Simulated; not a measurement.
**Nudged elastic band run: BFH5P**

input.yaml

```yaml
crystal:
  periodic: [false, false, false]
  atoms:
    - { symbol: B, position_ang: [0.002607, 0.358665, -0.049284] }
    - { symbol: H, position_ang: [-0.231409, 0.752695, 1.070314] }
    - { symbol: H, position_ang: [1.113941, 0.22433, -0.506754] }
    - { symbol: F, position_ang: [-1.022692, 0.098771, -0.836606] }
    - { symbol: P, position_ang: [0.236256, -2.994775, 1.110344] }
    - { symbol: H, position_ang: [-0.723886, -2.591994, 0.133055] }
    - { symbol: H, position_ang: [1.337361, -2.465317, 0.370741] }
    - { symbol: H, position_ang: [0.072221, -1.804776, 1.88549] }
basis:
  gaussian: { orbitals: def2-SVP }
hamiltonian:
  xc: pbe0
  dispersion: d4
neb:
  order_check: false
  images: 7
  f_tol: 0.05
  max_iterations: 60
  final_atoms:
    - { symbol: B, position_ang: [0.18779875, -0.73024783, -0.33903634] }
    - { symbol: H, position_ang: [-0.41752916, 0.87447473, 2.31771025] }
    - { symbol: H, position_ang: [1.17420484, -0.02857323, -0.38869706] }
    - { symbol: F, position_ang: [-0.96097234, -0.20875978, -0.7349987] }
    - { symbol: P, position_ang: [0.24074816, -2.48435603, 0.42135192] }
    - { symbol: H, position_ang: [-0.681942, -3.12842677, -0.45037544] }
    - { symbol: H, position_ang: [1.43636685, -2.90970796, -0.22233222] }
    - { symbol: H, position_ang: [-0.19427611, 0.19319587, 2.57367761] }
  initial_path:
    images:
      - { positions_ang: [[0.002607, 0.358665, -0.049284], [-0.231409, 0.752695, 1.070314], [1.113941, 0.22433, -0.506754], [-1.022692, 0.098771, -0.836606], [0.236256, -2.994775, 1.110344], [-0.723886, -2.591994, 0.133055], [1.337361, -2.465317, 0.370741], [0.072221, -1.804776, 1.88549]] }
      - { positions_ang: [[0.00511621, 0.26982923, -0.03547693], [-0.17227236, 0.56302876, 1.18920999], [1.09695038, 0.16734914, -0.52608512], [-1.04881063, 0.07881763, -0.79233877], [0.19727777, -2.77030073, 1.00538871], [-0.71592483, -2.6704357, 0.05367905], [1.35936686, -2.48703413, 0.45081368], [0.0626956, -1.5736552, 1.8321094]] }
      - { positions_ang: [[0.00762543, 0.18099347, -0.02166986], [-0.11313572, 0.37336251, 1.30810598], [1.07995977, 0.11036827, -0.54541625], [-1.07492926, 0.05886427, -0.74807154], [0.15829954, -2.54582646, 0.90043343], [-0.70796367, -2.74887739, -0.0256969], [1.38137273, -2.50875126, 0.53088635], [0.05317019, -1.34253441, 1.7787288]] }
      - { positions_ang: [[0.01013464, 0.0921577, -0.00786279], [-0.05399909, 0.18369627, 1.42700196], [1.06296915, 0.05338741, -0.56474737], [-1.10104789, 0.0389109, -0.70380432], [0.11932131, -2.32135218, 0.79547814], [-0.7000025, -2.82731909, -0.10507285], [1.40337859, -2.5304684, 0.61095903], [0.04364479, -1.11141361, 1.7253482]] }
      - { positions_ang: [[0.01264385, 0.00332194, 0.00594428], [0.00513755, -0.00596998, 1.54589795], [1.04597853, -0.00359345, -0.58407849], [-1.12716652, 0.01895753, -0.65953709], [0.08034307, -2.09687791, 0.69052285], [-0.69204133, -2.90576078, -0.18444881], [1.42538446, -2.55218553, 0.69103171], [0.03411938, -0.88029282, 1.6719676]] }
      - { positions_ang: [[0.05643258, -0.18007051, -0.08030088], [-0.10052913, 0.2141412, 1.73885103], [1.07803511, -0.0098384, -0.53523313], [-1.08561797, -0.03797179, -0.67840249], [0.12044435, -2.19374744, 0.62323012], [-0.6895165, -2.96142728, -0.25093046], [1.42813005, -2.64156614, 0.46269072], [-0.02297949, -0.61192065, 1.8973951]] }
      - { positions_ang: [[0.1002213, -0.36346295, -0.16654603], [-0.2061958, 0.43425238, 1.9318041], [1.11009169, -0.01608334, -0.48638778], [-1.04406943, -0.09490112, -0.6972679], [0.16054562, -2.29061697, 0.55593739], [-0.68699167, -3.01709377, -0.31741212], [1.43087565, -2.73094675, 0.23434974], [-0.08007837, -0.34354848, 2.1228226]] }
      - { positions_ang: [[0.14401003, -0.54685539, -0.25279119], [-0.31186248, 0.65436355, 2.12475717], [1.14214826, -0.02232829, -0.43754242], [-1.00252088, -0.15183045, -0.7161333], [0.20064689, -2.3874865, 0.48864465], [-0.68446683, -3.07276027, -0.38389378], [1.43362125, -2.82032735, 0.00600876], [-0.13717724, -0.07517631, 2.3482501]] }
      - { positions_ang: [[0.18779875, -0.73024783, -0.33903634], [-0.41752916, 0.87447473, 2.31771025], [1.17420484, -0.02857323, -0.38869706], [-0.96097234, -0.20875978, -0.7349987], [0.24074816, -2.48435603, 0.42135192], [-0.681942, -3.12842677, -0.45037544], [1.43636685, -2.90970796, -0.22233222], [-0.19427611, 0.19319587, 2.57367761]] }
```

Command:

```bash
$ dft run input.yaml --threads 1 --pin off --max-ram 2048MiB --backend cpu --events-out ev --progress --plain --runs-dir out
```

Output, in part (warnings, iteration lines, the closing report on the highest movable image, with atoms numbered from 0):

```
NEB end point (image 0): max|allowed force component| = 1.437e-2 eV/Å (the criterion of neb.relax_end_points is 1.000e-2)
NEB end point (image 8): max|allowed force component| = 9.879e-3 eV/Å (the criterion of neb.relax_end_points is 1.000e-2)
NEB iter   1: max|band force component| = 6.046e0 eV/Å  barrier→ = 3.1661 eV  barrier← = 3.1183 eV  Δτ_max = 0.2000 Å  (216 SCF iters)
NEB iter   2: max|band force component| = 2.777e0 eV/Å  barrier→ = 1.9920 eV  barrier← = 1.9442 eV  Δτ_max = 0.2000 Å  (229 SCF iters)
NEB iter   3: max|band force component| = 2.120e0 eV/Å  barrier→ = 1.8046 eV  barrier← = 1.7568 eV  Δτ_max = 0.2000 Å  (204 SCF iters)
NEB iter   4: max|band force component| = 2.230e0 eV/Å  barrier→ = 1.1578 eV  barrier← = 1.1100 eV  Δτ_max = 0.1006 Å  (189 SCF iters)
NEB iter   5: max|band force component| = 1.495e0 eV/Å  barrier→ = 0.9856 eV  barrier← = 0.9378 eV  Δτ_max = 0.1015 Å  (197 SCF iters)
NEB iter   6: max|band force component| = 5.911e-1 eV/Å  barrier→ = 0.9491 eV  barrier← = 0.9013 eV  Δτ_max = 0.1361 Å  (199 SCF iters)
NEB iter   7: max|band force component| = 6.226e-1 eV/Å  barrier→ = 0.8950 eV  barrier← = 0.8472 eV  CI = image 4  Δτ_max = 0.1134 Å  (197 SCF iters)
NEB iter   8: max|band force component| = 1.262e0 eV/Å  barrier→ = 1.0081 eV  barrier← = 0.9603 eV  CI = image 4  Δτ_max = 0.0563 Å  (198 SCF iters)
NEB iter   9: max|band force component| = 1.136e0 eV/Å  barrier→ = 0.9978 eV  barrier← = 0.9500 eV  CI = image 4  Δτ_max = 0.0377 Å  (198 SCF iters)
NEB iter  10: max|band force component| = 1.332e-1 eV/Å  barrier→ = 0.9609 eV  barrier← = 0.9131 eV  CI = image 4  Δτ_max = 0.1128 Å  (193 SCF iters)
NEB iter  11: max|band force component| = 7.482e-1 eV/Å  barrier→ = 0.9588 eV  barrier← = 0.9110 eV  CI = image 4  Δτ_max = 0.0559 Å  (171 SCF iters)
NEB iter  12: max|band force component| = 6.108e-2 eV/Å  barrier→ = 0.9582 eV  barrier← = 0.9105 eV  CI = image 4  Δτ_max = 0.1123 Å  (165 SCF iters)
NEB iter  13: max|band force component| = 1.771e-1 eV/Å  barrier→ = 0.9577 eV  barrier← = 0.9099 eV  CI = image 4  Δτ_max = 0.0562 Å  (173 SCF iters)
NEB iter  14: max|band force component| = 3.074e-2 eV/Å  barrier→ = 0.9571 eV  barrier← = 0.9093 eV  CI = image 4  Δτ_max = 0.0262 Å  (195 SCF iters)
NEB iter  15: max|band force component| = 6.548e-2 eV/Å  barrier→ = 0.9560 eV  barrier← = 0.9083 eV  CI = image 4  Δτ_max = 0.0131 Å  (30 SCF iters)
NEB iter  16: max|band force component| = 6.638e-2 eV/Å  barrier→ = 0.9555 eV  barrier← = 0.9077 eV  CI = image 4  Δτ_max = 0.0131 Å  (176 SCF iters)
NEB iter  17: max|band force component| = 7.418e-2 eV/Å  barrier→ = 0.9549 eV  barrier← = 0.9071 eV  CI = image 4  Δτ_max = 0.0066 Å  (185 SCF iters)
NEB iter  18: max|band force component| = 7.448e-2 eV/Å  barrier→ = 0.9546 eV  barrier← = 0.9068 eV  CI = image 4  Δτ_max = 0.0033 Å  (159 SCF iters)
NEB iter  19: max|band force component| = 1.175e-1 eV/Å  barrier→ = 0.9544 eV  barrier← = 0.9066 eV  CI = image 4  Δτ_max = 0.0016 Å  (151 SCF iters)
NEB iter  20: max|band force component| = 6.612e-2 eV/Å  barrier→ = 0.9543 eV  barrier← = 0.9066 eV  CI = image 4  Δτ_max = 0.0033 Å  (135 SCF iters)
NEB iter  21: max|band force component| = 6.556e-2 eV/Å  barrier→ = 0.9542 eV  barrier← = 0.9064 eV  CI = image 4  Δτ_max = 0.0066 Å  (147 SCF iters)
NEB iter  22: max|band force component| = 6.543e-2 eV/Å  barrier→ = 0.9539 eV  barrier← = 0.9061 eV  CI = image 4  Δτ_max = 0.0131 Å  (151 SCF iters)
NEB iter  23: max|band force component| = 6.522e-2 eV/Å  barrier→ = 0.9532 eV  barrier← = 0.9054 eV  CI = image 4  Δτ_max = 0.0263 Å  (180 SCF iters)
NEB iter  24: max|band force component| = 6.431e-2 eV/Å  barrier→ = 0.9517 eV  barrier← = 0.9039 eV  CI = image 4  Δτ_max = 0.0526 Å  (196 SCF iters)
NEB iter  25: max|band force component| = 6.833e-2 eV/Å  barrier→ = 0.9484 eV  barrier← = 0.9006 eV  CI = image 4  Δτ_max = 0.0263 Å  (196 SCF iters)
NEB iter  26: max|band force component| = 3.563e-1 eV/Å  barrier→ = 0.9466 eV  barrier← = 0.8988 eV  CI = image 4  Δτ_max = 0.0131 Å  (203 SCF iters)
NEB iter  27: max|band force component| = 1.495e-1 eV/Å  barrier→ = 0.9456 eV  barrier← = 0.8978 eV  CI = image 4  Δτ_max = 0.0263 Å  (195 SCF iters)
NEB iter  28: max|band force component| = 6.613e-2 eV/Å  barrier→ = 0.9436 eV  barrier← = 0.8958 eV  CI = image 4  Δτ_max = 0.0526 Å  (204 SCF iters)
NEB iter  29: max|band force component| = 7.351e-2 eV/Å  barrier→ = 0.9399 eV  barrier← = 0.8921 eV  CI = image 4  Δτ_max = 0.0263 Å  (195 SCF iters)
NEB iter  30: max|band force component| = 8.750e-2 eV/Å  barrier→ = 0.9376 eV  barrier← = 0.8899 eV  CI = image 4  Δτ_max = 0.0131 Å  (192 SCF iters)
NEB iter  31: max|band force component| = 5.529e-2 eV/Å  barrier→ = 0.9365 eV  barrier← = 0.8887 eV  CI = image 4  Δτ_max = 0.0263 Å  (181 SCF iters)
NEB iter  32: max|band force component| = 5.271e-2 eV/Å  barrier→ = 0.9341 eV  barrier← = 0.8863 eV  CI = image 4  Δτ_max = 0.0526 Å  (195 SCF iters)
NEB iter  33: max|band force component| = 4.768e-2 eV/Å  barrier→ = 0.9290 eV  barrier← = 0.8813 eV  CI = image 4  Δτ_max = 0.0000 Å  (371 SCF iters)
Total energy: -12750.04600632 eV, -468.5555484408 hartree
Atom 0 at     0.093627    -0.303488     0.204154 Å, force     0.007117    -0.018354     0.005542 eV/Å
Atom 1 at    -0.229596     0.380286     1.268631 Å, force    -0.016920     0.005017    -0.014466 eV/Å
Atom 2 at     1.232517     0.032186    -0.001256 Å, force     0.011152     0.001522     0.026204 eV/Å
Atom 3 at    -0.874113    -0.240803    -0.742611 Å, force     0.009668     0.003080     0.008947 eV/Å
Atom 4 at     0.338854    -2.351958     0.956882 Å, force     0.037564     0.024942     0.007851 eV/Å
Atom 5 at    -0.815860    -2.722738     0.212404 Å, force    -0.017688    -0.004320     0.015715 eV/Å
Atom 6 at     1.241309    -2.503582    -0.129953 Å, force    -0.019518    -0.003104    -0.025450 eV/Å
Atom 7 at    -0.202339    -0.712303     1.409049 Å, force    -0.011375    -0.008782    -0.024344 eV/Å
Dipole moment:     0.062226    -0.086325     0.205660 e Å
```

The run converged. The band force fell under the threshold earlier too, but the program's further tests of the path sent the band on. A vibrational analysis at the climbing image gives 2 clearly imaginary modes (883i, 74i cm⁻¹): a point of higher order, so a lower path passes nearby. The orbitals stay closed-shell, which can raise the energy where a bond breaks towards radicals; this wasn't checked here.

Final band (atoms are numbered from 1 in the order of the input):

```
image  path coordinate (Å)  energy (kcal/mol)  B1–H2 (Å)  P5–H8 (Å)  B1–P5 (Å)
    0                 0.00                0.0       1.21       1.43       3.56
    1                 0.54                0.1       1.21       1.43       3.42
    2                 1.07                1.3       1.21       1.44       3.07
    3                 1.60                8.5       1.22       1.50       2.60
    4                 2.14               21.4       1.31       1.78       2.20
    5                 2.76               10.3       1.67       2.29       1.97
    6                 3.38                4.4       2.22       2.70       1.93
    7                 4.00                1.7       2.69       3.08       1.92
    8                 4.62                1.1       3.16       3.46       1.91
```

The run took 6.5 min on 1 thread of Arm Neoverse V2 (shared host), peak memory 0.13 GiB.
